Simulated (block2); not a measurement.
# A workflow on B2 (SMILES B#B), part 2 of 3

block2 0.5.4. The steps go on from the part before.

## Step 3: The energy at DMRG/6-31G(d) (spherical functions, start occupation bias 0.1) (run 2)

File integrals.py:

```python
from pyscf import ao2mo, gto, mcscf, scf
from pyscf.tools import fcidump

mol = gto.M(atom="""
B      0.00000000     0.00000000     0.00000000
B      0.00000000     0.00000000     2.65529197
""", basis="6-31g*", unit="bohr", charge=0, spin=2, verbose=4, max_memory=2000)
print("nao = %d" % (mol.nao))
mf = scf.ROHF(mol)
mf.conv_tol = 1e-10
mf.max_cycle = 200
mf.kernel()
if not mf.converged:
    mf = mf.newton().run(mf.mo_coeff, mf.mo_occ)
print("E(HF) = %.10f" % (mf.e_tot))
# write the integrals of the correlated orbitals
cas = mcscf.CASCI(mf, 26, 6)
h1, ecore = cas.get_h1eff()
fcidump.from_integrals("FCIDUMP", h1, cas.get_h2eff(), 26, 6, nuc=ecore, ms=2)
```

File block.conf:

```
sym c1
orbitals FCIDUMP
nelec 6
spin 2
irrep 1
occ 2 2 1 1 0 0 0 0 0 0 0 0 0 0 0 0 0 0 0 0 0 0 0 0 0 0
cbias 0.1
schedule
0 5 1E-07 1E-04
3 10 1E-07 1E-05
7 10 1E-08 0.0
end
maxiter 13
sweep_tol 1E-06
fiedler
mem 1g
num_thrds 4
prefix ./tmp
outputlevel 1
onepdm
```

Run with:

```
$ python integrals.py && block2main block.conf
```

What it wrote:

```text
$ python integrals.py

[INPUT] verbose = 4
[INPUT] num. atoms = 2
[INPUT] num. electrons = 10
[INPUT] charge = 0
[INPUT] spin (= nelec alpha-beta = 2S) = 2
[INPUT] symmetry False subgroup None
[INPUT] Mole.unit = bohr
[INPUT] Symbol           X                Y                Z      unit          X                Y                Z       unit  Magmom
[INPUT]  1 B      0.000000000000   0.000000000000   0.000000000000 AA    0.000000000000   0.000000000000   0.000000000000 Bohr   0.0
[INPUT]  2 B      0.000000000000   0.000000000000   1.405119998863 AA    0.000000000000   0.000000000000   2.655291970000 Bohr   0.0

nuclear repulsion = 9.41516047291779
number of shells = 12
number of NR pGTOs = 54
number of NR cGTOs = 28
basis = 6-31g*
ecp = {}
CPU time:         1.00
nao = 28

******** <class 'pyscf.scf.rohf.ROHF'> ********
method = ROHF
initial guess = minao
damping factor = 0
level_shift factor = 0
DIIS = <class 'pyscf.scf.diis.CDIIS'>
diis_start_cycle = 1
diis_space = 8
diis_damp = 0
SCF conv_tol = 1e-10
SCF conv_tol_grad = None
SCF max_cycles = 200
direct_scf = True
direct_scf_tol = 1e-13
chkfile to save SCF result = tmppti1ft5q
max_memory 2000 MB (current use 106 MB)
num. doubly occ = 4  num. singly occ = 2
Set gradient conv threshold to 1e-05
init E= -49.3089640492056
  HOMO = -0.11389369503746  LUMO = -0.0449402090844147  gap/eV = 1.87632
cycle= 1 E= -49.0246987126049  delta_E= 0.284  |g|= 0.152  |ddm|= 0.91
  HOMO = -0.203783953813801  LUMO = -0.0366390231546587  gap/eV = 4.54825
cycle= 2 E= -49.0426142446181  delta_E= -0.0179  |g|= 0.053  |ddm|= 0.183
  HOMO = -0.164169196738148  LUMO = -0.00986868330264468  gap/eV = 4.19873
cycle= 3 E= -49.043785081307  delta_E= -0.00117  |g|= 0.0163  |ddm|= 0.0859
  HOMO = -0.165039945446829  LUMO = -0.012942949166002  gap/eV = 4.13877
cycle= 4 E= -49.0440212253108  delta_E= -0.000236  |g|= 0.0024  |ddm|= 0.0632
  HOMO = -0.165463575564662  LUMO = -0.0141461857251728  gap/eV = 4.11756
cycle= 5 E= -49.0440277512548  delta_E= -6.53e-06  |g|= 0.0004  |ddm|= 0.0128
  HOMO = -0.165481703715159  LUMO = -0.014188206280914  gap/eV = 4.11691
cycle= 6 E= -49.0440279242901  delta_E= -1.73e-07  |g|= 2.43e-05  |ddm|= 0.000723
  HOMO = -0.165473950706596  LUMO = -0.0141983178409846  gap/eV = 4.11642
cycle= 7 E= -49.0440279249431  delta_E= -6.53e-10  |g|= 1.86e-06  |ddm|= 0.000246
  HOMO = -0.165475211448529  LUMO = -0.0141970655878003  gap/eV = 4.11649
cycle= 8 E= -49.0440279249465  delta_E= -3.4e-12  |g|= 1.62e-07  |ddm|= 1.94e-05
  HOMO = -0.165475103429679  LUMO = -0.0141970234368807  gap/eV = 4.11649
Extra cycle  E= -49.0440279249465  delta_E= -1.42e-14  |g|= 3.28e-08  |ddm|= 7.09e-07
converged SCF energy = -49.0440279249465
E(HF) = -49.0440279249

$ block2main block.conf

********************************** INPUT START **********************************
sym                                                             c1
orbitals                                                   FCIDUMP
nelec                                                            6
spin                                                             2
irrep                                                            1
occ                       2 2 1 1 0 0 0 0 0 0 0 0 0 0 0 0 0 0 0 0 0 0 0 0 0 0
cbias                                                          0.1
maxiter                                                         13
sweep_tol                                                    1E-06
fiedler
mem                                                             1g
num_thrds                                                        4
prefix                                                       ./tmp
outputlevel                                                      1
onepdm
schedule                  Sweep   0-   2 : Mmps =     5 Noise =    0.0001 DavTol =     1e-07
                          Sweep   3-   6 : Mmps =    10 Noise =     1e-05 DavTol =     1e-07
                          Sweep   7-  12 : Mmps =    10 Noise =         0 DavTol =     1e-08
********************************** INPUT END   **********************************

SPIN ADAPTED - REAL DOMAIN - DOUBLE PREC
qc mpo type =  QCTypes.Conventional
 UseMainStack = 0 MinDiskUsage = 1 MinMemUsage = 0 IBuf = 0 OBuf = 0
 FPCompression: prec = 1.00e-16 chunk = 1024
 IMain = 0 B / 66.8 MB DMain = 0 B / 343 MB ISeco = 0 B / 28.6 MB DSeco = 0 B / 515 MB
 OpenMP = 1 TBB = 0 BLIS = 0 MKL = GNU 2024.0.2 SeqType = Tasked AlignType = None MKLIntLen = 4
 THREADING = 2 layers : Global | Operator BatchedGEMM
 NUMBER : Global = 4 Operator = 4 Quanta = 0 MKL = 1
 COMPLEX = 1 SINGLE-PREC = 1 KSYMM = 0
using fiedler reorder =  [ 7  8 25 11 22  4 14 15  1  0 10  9 12 13  2  3 19 18 24 23  6  5 17 16
 21 20]
read integral finished 0.018184965942054987
integral sym error =            0
MinMPOMemUsage =  False
MPS =  CCRRRRRRRRRRRRRRRRRRRRRRRR 0 2 < N=6 S=1 PG=0 >
GS INIT MPS BOND DIMS =       1     3     7    10    12    14    14    14    13    14    14    13    14    14    15    14    14    14    14    14    13    13    13    11    10     4     1
pre-mpo memory usage =  172 MB
build mpo start ...
build mpo finished ... Tread = 0.000 Twrite = 0.000 T = 0.029
simpl mpo start ...
simpl mpo finished ... Tread = 0.000 Twrite = 0.000 T = 0.129
GS MPO BOND DIMS =      17    27    39    55    74    98   127   158   193   232   281   328   379   328   281   238   199   164   133   106    83    54    39    22    12     1
build 1pdm mpo 0.23359650699421763
build identity mpo 0.23628796497359872
memory usage =  251 MB
para mpo finished 0.23708194284699857
env init finished 0.29385410295799375

Sweep =    0 | Direction =  forward | Bond dimension =    5 | Noise =  1.00e-04 | Dav threshold =  1.00e-07
Time elapsed =      0.193 | E =     -48.4334851770 | DW = 1.29904e-03

Sweep =    1 | Direction = backward | Bond dimension =    5 | Noise =  1.00e-04 | Dav threshold =  1.00e-07
Time elapsed =      0.354 | E =     -48.5601554171 | DE = -1.27e-01 | DW = 9.46933e-04

Sweep =    2 | Direction =  forward | Bond dimension =    5 | Noise =  1.00e-04 | Dav threshold =  1.00e-07
Time elapsed =      0.519 | E =     -48.5768483454 | DE = -1.67e-02 | DW = 2.08987e-03

Sweep =    3 | Direction = backward | Bond dimension =   10 | Noise =  1.00e-05 | Dav threshold =  1.00e-07
Time elapsed =      0.697 | E =     -48.5925676566 | DE = -1.57e-02 | DW = 1.65099e-04

Sweep =    4 | Direction =  forward | Bond dimension =   10 | Noise =  1.00e-05 | Dav threshold =  1.00e-07
Time elapsed =      0.900 | E =     -48.6205342383 | DE = -2.80e-02 | DW = 8.96983e-04

Sweep =    5 | Direction = backward | Bond dimension =   10 | Noise =  1.00e-05 | Dav threshold =  1.00e-07
Time elapsed =      1.101 | E =     -48.6517276829 | DE = -3.12e-02 | DW = 7.60379e-04

Sweep =    6 | Direction =  forward | Bond dimension =   10 | Noise =  1.00e-05 | Dav threshold =  1.00e-07
Time elapsed =      1.319 | E =     -49.0277845613 | DE = -3.76e-01 | DW = 1.06927e-03

Sweep =    7 | Direction = backward | Bond dimension =   10 | Noise =  0.00e+00 | Dav threshold =  1.00e-08
Time elapsed =      1.503 | E =     -49.0986247793 | DE = -7.08e-02 | DW = 7.10939e-04

Sweep =    8 | Direction =  forward | Bond dimension =   10 | Noise =  0.00e+00 | Dav threshold =  1.00e-08
Time elapsed =      1.684 | E =     -49.1111006315 | DE = -1.25e-02 | DW = 1.21644e-03

Sweep =    9 | Direction = backward | Bond dimension =   10 | Noise =  0.00e+00 | Dav threshold =  1.00e-08
Time elapsed =      1.865 | E =     -49.1210069232 | DE = -9.91e-03 | DW = 1.10683e-03

Sweep =   10 | Direction =  forward | Bond dimension =   10 | Noise =  0.00e+00 | Dav threshold =  1.00e-08
Time elapsed =      2.050 | E =     -49.1214105590 | DE = -4.04e-04 | DW = 2.48061e-03

Sweep =   11 | Direction = backward | Bond dimension =   10 | Noise =  0.00e+00 | Dav threshold =  1.00e-08
Time elapsed =      2.239 | E =     -49.1283489201 | DE = -6.94e-03 | DW = 1.11183e-03

Sweep =   12 | Direction =  forward | Bond dimension =   10 | Noise =  0.00e+00 | Dav threshold =  1.00e-08
Time elapsed =      2.426 | E =     -49.1283540764 | DE = -5.16e-06 | DW = 2.12284e-03

ATTENTION: DMRG is not converged to desired tolerance of 1.00000e-06
Final canonical form =  LLLLLLLLLLLLLLLLLLLLLLLLLC 24
DMRG Energy =  -49.128354076442129
npdm string = ['(C+D)0']

Build NPDM MPO | Nsites =    26 | Nmaxops =  2 | SymbolFree = T | Cutoff = 0.00e+00
 Site =     0 /    26 .. L =        4 R =        1 M =            0 Tmid = 0.000 T = 0.000
 Site =     1 /    26 .. L =        4 R =       51 M =           51 Tmid = 0.000 T = 0.000
 Site =     2 /    26 .. L =        4 R =       49 M =           49 Tmid = 0.000 T = 0.000
 Site =     3 /    26 .. L =        4 R =       47 M =           47 Tmid = 0.000 T = 0.000
 Site =     4 /    26 .. L =        4 R =       45 M =           45 Tmid = 0.000 T = 0.000
 Site =     5 /    26 .. L =        4 R =       43 M =           43 Tmid = 0.000 T = 0.000
 Site =     6 /    26 .. L =        4 R =       41 M =           41 Tmid = 0.000 T = 0.000
 Site =     7 /    26 .. L =        4 R =       39 M =           39 Tmid = 0.000 T = 0.000
 Site =     8 /    26 .. L =        4 R =       37 M =           37 Tmid = 0.000 T = 0.000
 Site =     9 /    26 .. L =        4 R =       35 M =           35 Tmid = 0.000 T = 0.000
 Site =    10 /    26 .. L =        4 R =       33 M =           33 Tmid = 0.000 T = 0.000
 Site =    11 /    26 .. L =        4 R =       31 M =           31 Tmid = 0.000 T = 0.000
 Site =    12 /    26 .. L =        4 R =       29 M =           29 Tmid = 0.000 T = 0.000
 Site =    13 /    26 .. L =        4 R =       27 M =           27 Tmid = 0.000 T = 0.000
 Site =    14 /    26 .. L =        4 R =       25 M =           25 Tmid = 0.000 T = 0.000
 Site =    15 /    26 .. L =        4 R =       23 M =           23 Tmid = 0.000 T = 0.000
 Site =    16 /    26 .. L =        4 R =       21 M =           21 Tmid = 0.000 T = 0.000
 Site =    17 /    26 .. L =        4 R =       19 M =           19 Tmid = 0.000 T = 0.000
 Site =    18 /    26 .. L =        4 R =       17 M =           17 Tmid = 0.000 T = 0.000
 Site =    19 /    26 .. L =        4 R =       15 M =           15 Tmid = 0.000 T = 0.000
 Site =    20 /    26 .. L =        4 R =       13 M =           13 Tmid = 0.000 T = 0.000
 Site =    21 /    26 .. L =        4 R =       11 M =           11 Tmid = 0.000 T = 0.000
 Site =    22 /    26 .. L =        4 R =        9 M =            9 Tmid = 0.000 T = 0.000
 Site =    23 /    26 .. L =        4 R =        7 M =            7 Tmid = 0.000 T = 0.000
 Site =    24 /    26 .. L =        4 R =        5 M =            5 Tmid = 0.000 T = 0.000
 Site =    25 /    26 .. L =        1 R =        4 M =            4 Tmid = 0.000 T = 0.000
Ttotal =      0.000

Expectation | Direction = backward | BRA bond dimension =   10 | KET bond dimension =   10
Time elapsed =      0.054
NPDM Sorting | Nsites =    26 | Nmaxops =  2 | DotSite = 2 | SymbolFree = T | Compressed = T | LowMem = F | Mem = 5.28 KB
Ttotal =      0.000

DMRG OCC =   1.954 1.857 0.976 0.077 1.008 0.025 0.048 0.005 0.013 0.001 0.001 0.012 0.004 0.001 0.007 0.003 0.000 0.000 0.001 0.001 0.000 0.000 0.001 0.000 0.000 0.000
```

Run time: 3.9 s. Hardware: 4 threads of AMD EPYC 9R14 (Zen 4), shared host; peak memory 0.26 GiB.

The run stopped without converging.

Runs 3 to 22 aren't shown in full; the table further down has their settings and results.

[end of part 2 of 3]
